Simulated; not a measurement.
`C=C/C=C\C` → `C#CCCC`  (isomerisation)

Calculated with an electronic-structure code (gas phase, PBE0-D4/def2-TZVP geometries, no zero-point term in ΔE). CCSD(T)/CBS adds triple-zeta CCSD(T) − MP2 to the extrapolated MP2 energy (def2 sets, frozen cores). Functionals use def2-TZVPP. B3LYP here is the variant with VWN-RPA as its local correlation; programs differ in this. HSE06 is defined as in plane-wave codes. One conformer a species, not always the lowest.

| level | ΔE (kJ/mol) | difference from CCSD(T)/CBS |
| --- | --- | --- |
| PBE-D4 | 78.2 | 17.5 |
| revPBE-D4 | 79.7 | 19.0 |
| BLYP-D4 | 79.8 | 19.1 |
| r2SCAN-D4 | 75.3 | 14.6 |
| B97M-V | 77.2 | 16.5 |
| PBE0-D4 | 72.9 | 12.2 |
| B3LYP-D4 | 75.4 | 14.7 |
| r2SCANh-D4 | 73.4 | 12.7 |
| r2SCAN0-D4 | 71.0 | 10.3 |
| HSE06-D4 | 73.5 | 12.8 |
| BHLYP-D4 | 70.5 | 9.8 |
| CAM-B3LYP-D4 | 66.8 | 6.1 |
| ωB97M-V | 60.5 | -0.2 |
| B2PLYP | 63.6 | 2.9 |
| PBE-QIDH | 60.3 | -0.4 |
| PBE | 76.9 | 16.2 |
| BLYP | 76.8 | 16.1 |
| r2SCAN | 75.0 | 14.3 |
| PBE0 | 71.8 | 11.1 |
| r2SCANh | 73.1 | 12.4 |
| r2SCAN0 | 70.6 | 9.9 |
| HSE06 | 72.5 | 11.8 |
| BHLYP | 69.0 | 8.3 |
| LC-ωPBE | 54.1 | -6.6 |
| RPA@PBE/def2-TZVPP | 60.6 | -0.1 |
| HF/def2-SVP | 61.5 | 0.8 |
| MP2/def2-SVP | 49.2 | -11.5 |
| CCSD/def2-SVP | 59.3 | -1.4 |
| CCSD(T)/def2-SVP | 62.5 | 1.8 |
| HF/def2-TZVPP | 60.0 | -0.7 |
| MP2/def2-TZVPP | 49.9 | -10.8 |
| SCS-MP2/def2-TZVPP | 50.8 | -9.9 |
| CCSD/def2-TZVPP | 57.7 | -3.0 |
| CCSD(T)/def2-TZVPP | 60.9 | 0.2 |
| HF/def2-QZVPP | 60.3 | -0.4 |
| MP2/def2-QZVPP | 49.8 | -10.9 |
| SCS-MP2/def2-QZVPP | 50.7 | -10.0 |
| HF/CBS(def2) | 60.4 | -0.3 |
| MP2/CBS(def2) | 49.6 | -11.1 |
| CCSD/CBS(def2) | 57.5 | -3.2 |
| CCSD(T)/CBS | 60.7 | 0 |

Largest T1 diagnostic among the species: 0.011.

Leaving LDA and LC-ωPBE aside and taking each functional with its dispersion term where it has one, the values, not all of them listed here, spread over 19.6 kJ/mol, from ωB97X-V to BLYP-D4. From BLYP to BHLYP (50 % exact exchange), in def2-TZVPP and without D4, ΔE moves by −7.9 kJ/mol.

CCSD(T)/CBS has its own doubt, a few kJ/mol and more with outer-core shells, so smaller differences from it don't rank the levels.

Wall times of runs on species here (13 atoms): BLYP-D4/def2-TZVPP single point (2 runs), 1.8 to 2.2 s each; PBE-D4/def2-TZVPP single point (2 runs), 2.2 to 2.6 s each; B3LYP-D4/def2-TZVPP single point (2 runs), 3.8 to 4.6 s each; CCSD(T)/def2-SVP single point (2 runs), 5.5 to 6 s each; wB97M-V/def2-TZVPP single point (2 runs), 9 to 11 s each; CCSD(T)/def2-TZVPP single point (2 runs), 2.5 to 2.9 min each. They ran on 4 threads of Arm Neoverse V1 or Arm Neoverse V2. The hosts were shared with other jobs. The program was a development build.
